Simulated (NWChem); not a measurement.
Atomisation of acetone (C3H6O)

SMILES: CC(C)=O
```xyz
10

C     -1.2876    -0.1173    -0.6166
C      0.0000     0.0000     0.1869
C      1.2876     0.1173    -0.6166
O      0.0000     0.0000     1.4069
H     -1.2512    -1.0007    -1.2882
H     -1.4213     0.7706    -1.2700
H     -2.1492    -0.2062     0.0698
H      2.1492     0.2062     0.0698
H      1.4213    -0.7706    -1.2700
H      1.2512     1.0007    -1.2882
```
Charge 0, spin multiplicity 1.

The numbers come from NWChem runs, not from measurements. All single points use one geometry, from PBE/def2-SVP, a minimum by its harmonic frequencies.

Basis set: def2-TZVP. The atomisation energy is electronic alone: no zero-point, thermal, spin-orbit or counterpoise terms. No value is extrapolated to the basis-set limit. Free atoms are single determinants with multiplicities C 3, O 3, H 2. Correlated methods freeze the same cores in atoms and molecule, 4 orbitals in all.

Relative cost: rough, from shared machines, SCF included, LDA (SVWN5) = 1. Costs are the molecule's.

B3LYP has NWChem's definition, with VWN1-RPA local correlation. The stability of the SCF solutions was not checked. Open-shell Hartree-Fock references start from PBE0 orbitals; any time given for them includes that run.

```json
[
 {"method": "LDA (SVWN5)", "atomisation energy (kcal/mol)": "…", "relative cost": "1"},
 {"method": "HF", "atomisation energy (kcal/mol)": "…", "relative cost": "under 3"},
 {"method": "BLYP", "atomisation energy (kcal/mol)": "971.3", "relative cost": "under 3"},
 {"method": "PBE0", "atomisation energy (kcal/mol)": "979.1", "relative cost": "under 3"},
 {"method": "BHandHLYP", "atomisation energy (kcal/mol)": "942.1", "relative cost": "under 3"},
 {"method": "PBE", "atomisation energy (kcal/mol)": "…", "relative cost": "under 3"},
 {"method": "B3LYP", "atomisation energy (kcal/mol)": "972.2", "relative cost": "under 3"},
 {"method": "M06-2X", "atomisation energy (kcal/mol)": "975.4", "relative cost": "under 3"},
 {"method": "MP2", "atomisation energy (kcal/mol)": "…", "relative cost": "under 3"}
]
```

Task: Complete the blanks.

Result: 
- LDA (SVWN5), atomisation energy (kcal/mol): 1119.1
- HF, atomisation energy (kcal/mol): 717.7
- PBE, atomisation energy (kcal/mol): 999.1
- MP2, atomisation energy (kcal/mol): 958.9
